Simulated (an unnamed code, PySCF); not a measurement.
C3H8O (SMILES CCOC): properties at several levels of theory

**Molecular properties.** Highest occupied level: -5.77 eV (PBE/def2-TZVP, PySCF) [1]. Highest occupied level: -6.08 eV (r2SCAN/def2-TZVP, PySCF) [1]. Orbital gap: 6.28 eV (PBE/def2-TZVP, PySCF) [1]. Orbital gap: 7.33 eV (r2SCAN/def2-TZVP, PySCF) [1]. Atomisation energy: 1097.7 kcal/mol (CCSD(T)/CBS(cc-pVTZ,cc-pVQZ) + [CCSDT(Q) - CCSD(T)]/cc-pVDZ + core + X2C, the unnamed code) [2]. Atomisation energy De: 1096.1 kcal/mol (RI-MP2/CBS(cc-pVTZ,cc-pVQZ)+[CCSD(T)-MP2]/cc-pVTZ, the unnamed code) [3].

[1] gas phase, geometry B3LYP-D3(BJ)/def2-SVP. [2] electronic, to ground-state atoms. No spin-orbit coupling. [3] geometry B3LYP-D3(BJ)/def2-TZVP (unnamed code). Frozen core, no spin-orbit coupling.

Levels differ between rows, so values are not all on one footing.
